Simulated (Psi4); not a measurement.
**C2H5Mg (SMILES C[CH2][Mg]): UCAM-B3LYP/def2-SVPD**

What is the vertical ionisation energy of C2H5Mg at UCAM-B3LYP/def2-SVPD? 

The results are computed with Psi4 1.11.

1 further run of the same task is left out (set aside as unsound or not needed).

## 1. The system as given

C2H5Mg has 8 atoms, charge 0, and is taken as a doublet. As SMILES, `C[CH2][Mg]`. The shape is that of a PBE0-D4/def2-TZVP optimisation.

Bond lengths: C1–C2 1.523 Å, C2–Mg3 2.144 Å, C1–H4 1.098 Å, C1–H5 1.094 Å, C1–H6 1.094 Å, C2–H7 1.097 Å, C2–H8 1.096 Å. Some angles: C1–C2–Mg3 115.2°, C1–C2–H7 111.1°, C1–C2–H8 111.1°, Mg3–C2–H7 106.2°, Mg3–C2–H8 106.2°, C2–C1–H4 112.4°, C2–C1–H5 112.1°, C2–C1–H6 112.1°, H7–C2–H8 106.5°, H4–C1–H5 106.6°.

## 2. Energy and forces at UCAM-B3LYP/def2-SVPD

Input file job.dat:

```
memory 1600 mb

molecule {
  0 2
  C     -0.95242197     1.10378903    -0.50720249
  C      0.58978352    -1.20640116     0.24925488
  Mg     4.03645500    -0.40969262     2.22250690
  H     -2.69550534     0.59677551    -1.51026912
  H      0.10317905     2.36669300    -1.75933502
  H     -1.52066261     2.22930991     1.13213492
  H      1.11871787    -2.32568594    -1.41238131
  H     -0.50550174    -2.46306903     1.47965556
  units au
  symmetry c1
}

set {
  basis def2-SVPD
  reference uks
  puream true
  e_convergence 1e-09
  d_convergence 1e-08
  scf_type pk
  dft_radial_points 99
  dft_spherical_points 590
  maxiter 200
}

E, wfn = gradient('cam-b3lyp', return_wfn=True)
oeprop(wfn, 'WIBERG_LOWDIN_INDICES', 'MULLIKEN_CHARGES', 'MAYER_INDICES', title='CAM-B3LYP')
print_variables()
```

Command:

```
$ psi4 job.dat job.out -n 1
```

job.out, cut to the lines that bear on the results:

```text
[...]
  Running in c1 symmetry.
[...]
  Nuclear repulsion =   76.807664815574071
[...]
  Multiplicity = 2
[...]
  Nalpha       = 15
  Nbeta        = 14
[...]
    Number of basis functions: 101
[...]
   @UKS iter   1:  -278.72463913588740   -3.05770e-01   7.62094e-03 DIIS/ADIIS
[...]
   @UKS iter  14:  -279.07525085946469   -6.82121e-12   4.09060e-09 DIIS
[...]
   @S^2 Observed:                7.574277440E-01
[...]
    Orbital Energies [Eh]
    ---------------------
    Alpha Occupied:
       1A    -46.899620     2A    -10.240498     3A    -10.222026
       4A     -3.187132     5A     -1.932970     6A     -1.932854
       7A     -1.928870     8A     -0.805008     9A     -0.657139
      10A     -0.489777    11A     -0.468561    12A     -0.419546
      13A     -0.392176    14A     -0.309644    15A     -0.208939
    Alpha Virtual:
      16A     -0.003178    17A     -0.001705    18A      0.031652
      19A      0.065243    20A      0.074347    21A      0.075053
      22A      0.094530    23A      0.126073    24A      0.151968
      25A      0.154650    26A      0.156336    27A      0.157267
[...]
  @UKS Final Energy:  -279.07525085946469
   => Energetics <=
    Nuclear Repulsion Energy =             76.8076648155740713
    One-Electron Energy =                -537.1183878771295213
    Two-Electron Energy =                 202.7226425045262204
    DFT Exchange-Correlation Energy =     -21.4871703024354659
    Empirical Dispersion Energy =           0.0000000000000000
    VV10 Nonlocal Energy =                  0.0000000000000000
    Total Energy =                       -279.0752508594646883
[...]
 Multipole Moments:
 ------------------------------------------------------------------------------------
     Multipole            Electronic (a.u.)      Nuclear  (a.u.)        Total (a.u.)
 ------------------------------------------------------------------------------------
 L = 1.  Multiply by 2.5417464519 to convert [e a0] to [Debye]
 Dipole X            :          6.1123777           -5.8789063            0.2334714
 Dipole Y            :         -0.6988962            0.6971001           -0.0017961
 Dipole Z            :          3.3994566           -3.2684282            0.1310284
 Magnitude           :                                                    0.2677323
[...]
  -Total Gradient:
     Atom            X                  Y                   Z
    ------   -----------------  -----------------  -----------------
       1       -0.000299505061     0.001332588031    -0.000115271697
       2       -0.003658768114    -0.001942243638    -0.002074926954
       3       -0.000674864216    -0.000174601884    -0.000388120324
       4        0.003100956201     0.000919616257     0.001782662248
       5       -0.001933522050    -0.002372168303     0.002416906944
       6        0.001152414549    -0.002111448452    -0.003062844320
       7       -0.000339386893     0.002031031813     0.003362065287
       8        0.002644871418     0.002317840541    -0.001924820381
[...]
  Mulliken Charges: (a.u.)
   Center  Symbol    Alpha    Beta     Spin     Total
       1     C     2.71891  2.74612 -0.02721  0.53497
       2     C     3.25468  2.97290  0.28177 -0.22758
       3    MG     6.20999  5.45354  0.75646  0.33647
       4     H     0.54560  0.53694  0.00866 -0.08254
       5     H     0.57517  0.57212  0.00305 -0.14728
       6     H     0.57515  0.57210  0.00305 -0.14725
       7     H     0.56015  0.57304 -0.01289 -0.13319
       8     H     0.56036  0.57325 -0.01289 -0.13361
   Total alpha = 15.00000, Total beta = 14.00000, Total charge =  0.00000
[...]
```

It took 63 s on 1 thread of Intel Xeon at 2.60GHz (Ice Lake), shared host; peak memory 0.84 GiB.

## 3. The singlet cation: a single-point energy at CAM-B3LYP/def2-SVPD

Input file input.json:

```json
{
  "schema_name": "qcschema_input",
  "schema_version": 1,
  "molecule": {
    "schema_name": "qcschema_molecule",
    "schema_version": 2,
    "symbols": ["C", "C", "Mg", "H", "H", "H", "H", "H"],
    "geometry": [-0.95242197, 1.10378903, -0.50720249, 0.58978352, -1.20640116, 0.24925488, 4.036455, -0.40969262, 2.2225069, -2.69550534, 0.59677551, -1.51026912, 0.10317905, 2.366693, -1.75933502, -1.52066261, 2.22930991, 1.13213492, 1.11871787, -2.32568594, -1.41238131, -0.50550174, -2.46306903, 1.47965556],
    "molecular_charge": 1,
    "molecular_multiplicity": 1,
    "fix_symmetry": "c1"
  },
  "driver": "energy",
  "model": {
    "method": "cam-b3lyp",
    "basis": "def2-SVPD"
  },
  "keywords": {
    "puream": true,
    "e_convergence": 1e-09,
    "d_convergence": 1e-08,
    "scf_type": "pk",
    "dft_radial_points": 99,
    "dft_spherical_points": 590,
    "scf_properties": ["MULLIKEN_CHARGES", "WIBERG_LOWDIN_INDICES", "LOWDIN_CHARGES"]
  }
}
```

Command:

```
$ psi4 --qcschema input.json -n 1 --memory 1600MB
```

stdout, cut to the lines that bear on the results:

```text
[...]
  Running in c1 symmetry.
[...]
  Nuclear repulsion =   76.807664815574071
[...]
  Multiplicity = 1
[...]
  Nalpha       = 14
  Nbeta        = 14
[...]
    Number of basis functions: 101
[...]
   @RKS iter   1:  -278.48795835721904   -6.90897e-02   7.24952e-03 DIIS/ADIIS
[...]
   @RKS iter  12:  -278.83173857447736   -1.81899e-12   1.37739e-09 DIIS
[...]
  @RKS Final Energy:  -278.83173857447736
   => Energetics <=
    Nuclear Repulsion Energy =             76.8076648155740713
    One-Electron Energy =                -530.7528247468526388
    Two-Electron Energy =                 196.4622636268545648
    DFT Exchange-Correlation Energy =     -21.3488422700533746
    Empirical Dispersion Energy =           0.0000000000000000
    VV10 Nonlocal Energy =                  0.0000000000000000
    Total Energy =                       -278.8317385744773560
[...]
 Multipole Moments:
 ------------------------------------------------------------------------------------
     Multipole            Electronic (a.u.)      Nuclear  (a.u.)        Total (a.u.)
 ------------------------------------------------------------------------------------
 L = 1.  Multiply by 2.5417464519 to convert [e a0] to [Debye]
 Dipole X            :          8.1905914           -5.8789063            2.3116851
 Dipole Y            :         -0.7283365            0.6971001           -0.0312364
 Dipole Z            :          4.5649957           -3.2684282            1.2965675
 Magnitude           :                                                    2.6506510
[...]
  Mulliken Charges: (a.u.)
   Center  Symbol    Alpha    Beta     Spin     Total
       1     C     2.71659  2.71659  0.00000  0.56681
       2     C     3.12013  3.12013  0.00000 -0.24025
       3    MG     5.51365  5.51365  0.00000  0.97270
       4     H     0.51334  0.51334  0.00000 -0.02668
       5     H     0.55210  0.55210  0.00000 -0.10419
       6     H     0.55208  0.55208  0.00000 -0.10415
       7     H     0.51595  0.51595  0.00000 -0.03190
       8     H     0.51616  0.51616  0.00000 -0.03233
   Total alpha = 14.00000, Total beta = 14.00000, Total charge =  1.00000
[...]
```

The result, in JSON:

```text
{
 "driver": "energy",
 "model": {
  "method": "cam-b3lyp",
  "basis": "def2-SVPD"
 },
 "success": true,
 "return_result": -278.83173857447736,
 "properties": {
  "calcinfo_nbasis": 101,
  "calcinfo_nmo": 101,
  "calcinfo_nalpha": 14,
  "calcinfo_nbeta": 14,
  "calcinfo_natom": 8,
  "nuclear_repulsion_energy": 76.80766481557407,
  "return_energy": -278.83173857447736,
  "scf_one_electron_energy": -530.7528247468526,
  "scf_two_electron_energy": 196.46226362685456,
  "scf_xc_energy": -21.348842270053375,
  "scf_dipole_moment": [2.3116851053855623, -0.031236364460479837, 1.2965674610918088],
  "scf_total_energy": -278.83173857447736,
  "scf_iterations": 12
 }
}
```

It took 29 s on 1 thread of Intel Xeon at 2.60GHz (Ice Lake), shared host; peak memory 0.84 GiB.

## 4. Results

At UCAM-B3LYP/def2-SVPD:

| quantity | value |
| --- | --- |
| doublet C2H5Mg: total energy | -279.07525 Eh |
| doublet C2H5Mg: dipole moment | 0.68 D |
| doublet C2H5Mg: HOMO energy (highest over α and β) | -5.69 eV |
| doublet C2H5Mg: LUMO energy (lowest over α and β) | -1.32 eV |
| doublet C2H5Mg: ⟨S²⟩ | 0.757 |
| doublet C2H5Mg: largest force on an atom | 0.238 eV/Å |
| singlet cation: total energy | -278.83174 Eh |
| singlet cation: HOMO energy | -13.50 eV |
| singlet cation: LUMO energy | -7.54 eV |
| singlet cation: HOMO–LUMO gap | 5.96 eV |
| vertical ionisation energy (to the singlet cation) | 6.626 eV |

In words: Removing an electron at fixed nuclei costs 6.63 eV (639 kJ/mol). Only the singlet of the ionised species was computed; a triplet could lie lower. Mulliken charges (doublet C2H5Mg) run from -0.23 on C2 to +0.53 on C1; in a basis this large or diffuse they mean little.
